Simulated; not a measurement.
**C2H2F3: vertical energies of changing the electron count**

What does it cost to change the electron count of C2H2F3? The task is vertical energies of changing the electron count, for C2H2F3. SMILES: FC[C](F)F.

All numbers are computed with the Python package of the program. Level of theory: B3LYP/def2-SVP.

## 1. The structure

Bond lengths: F1–C2 1.415 Å, C2–C3 1.492 Å, C3–F4 1.262 Å, C3–F5 1.381 Å, C2–H6 1.108 Å, C2–H7 1.066 Å. Angles: F1–C2–C3 110.9°, F1–C2–H6 107.5°, F1–C2–H7 109.8°, C3–C2–H6 110.9°, C3–C2–H7 110.0°, H6–C2–H7 107.6°, C2–C3–F4 123.8°, C2–C3–F5 118.8°, F4–C3–F5 117.4°.

No structure file is read: the coordinates are typed or built in the script.

## 2. The script

Contents of run_ip.py:

```python
"""Vertical ionisation energy of C2H2F3."""

import dft as az


def energy_of(molecule, charge=0, unpaired=0):
    calc = molecule.calculation().basis(gaussian="def2-SVP").functional("b3lyp")
    if charge:
        calc = calc.charge(charge)
    if unpaired:
        calc = calc.spin("collinear", total=unpaired)
    report = calc.run(threads=1, pin="off").report
    if report["published_state_doubts"]:
        print("  doubts:", report["published_state_doubts"])
    return report["free_energy_ev"]

GEOMETRY = """
F     0.22950   -1.14420    1.28130
C    -0.11180    0.06680    0.63370
C     0.07280   -0.04960   -0.84220
F    -0.84140   -0.40070   -1.63890
F     1.29970    0.27350   -1.38680
H     0.53540    0.86340    1.05230
H    -1.12300    0.32280    0.85490
"""


def main() -> None:
    system = az.Crystal.molecule()
    for line in GEOMETRY.strip().splitlines():
        symbol, *xyz = line.split()
        system = system.atom(symbol, [float(v) for v in xyz])

    # delta-SCF style differences, no relaxation
    parent = energy_of(system, 0, 1)
    cation = energy_of(system, 1, 0)
    print(f"E(N)   = {parent:.5f} eV")
    print(f"E(N-1) = {cation:.5f} eV  (0 unpaired)")
    print(f"vertical ionisation energy {cation - parent:.3f} eV")


if __name__ == "__main__":
    main()
```

## 3. The calls as engine input

The package turns the script's settings into the engine's input (first run):

```yaml
crystal:
  periodic: [false, false, false]
  atoms:
    - { symbol: F, position_ang: [0.2295, -1.1442, 1.2813] }
    - { symbol: C, position_ang: [-0.1118, 0.0668, 0.6337] }
    - { symbol: C, position_ang: [0.0728, -0.0496, -0.8422] }
    - { symbol: F, position_ang: [-0.8414, -0.4007, -1.6389] }
    - { symbol: F, position_ang: [1.2997, 0.2735, -1.3868] }
    - { symbol: H, position_ang: [0.5354, 0.8634, 1.0523] }
    - { symbol: H, position_ang: [-1.123, 0.3228, 0.8549] }
basis:
  gaussian:
    orbitals: def2-SVP
hamiltonian:
  xc: b3lyp
magnetization:
  spin_polarized: true
  initial_magnetization: 1.0
```

## 4. Launch

Run with:

```
> python run_ip.py
```

What it wrote:

```text
E(N)   = -10246.74865 eV
E(N-1) = -10237.92438 eV  (0 unpaired)
vertical ionisation energy 8.824 eV
```

It took 4.9 s on 1 thread of Arm Neoverse V2, shared host; peak memory 0.24 GiB.

## 5. Inputs of later runs

The engine's inputs for the other runs:

Run 2, against run 1:

```diff
@@ -16,3 +16 @@
-magnetization:
-  spin_polarized: true
-  initial_magnetization: 1.0
+total_charge: 1.0
```

## 6. What each run gave

The 2 runs, in the order started:

```
run             system  unpaired or total moment  energy (eV)  <S²>  SCF cycles  CPU time (s)
  1             C2H2F3                         1  -10246.7486  0.75          19           2.9
  2  C2H2F3, charge +1                   not set  -10237.9244  0.00          18           1.6
```

Totals carry meaning only in balanced differences at one level of theory.

## 7. Results

```
                  quantity     value
vertical ionisation energy  8.824 eV
             runs compared         2
```

**Reading.** The ionisation energy is a difference of two total energies at the neutral geometry. At this unrelaxed geometry removing an electron costs 8.82 eV. Caveats:
- The geometry is a force-field or estimated start, not a minimum of this method, and the basis set is short of its limit. All parts are taken at fixed geometry, without zero-point energy. At an unrelaxed start these energies can be a whole eV from those at the minimum, and a small affinity can change sign.
- The species is open-shell (spin multiplicity 2).
- b3lyp holds the VWN-RPA fit, as in Gaussian; the form of ORCA and Turbomole is b3lyp5.
- Only the spin states typed were run; another state of an ion can lie lower, by up to an eV or two.
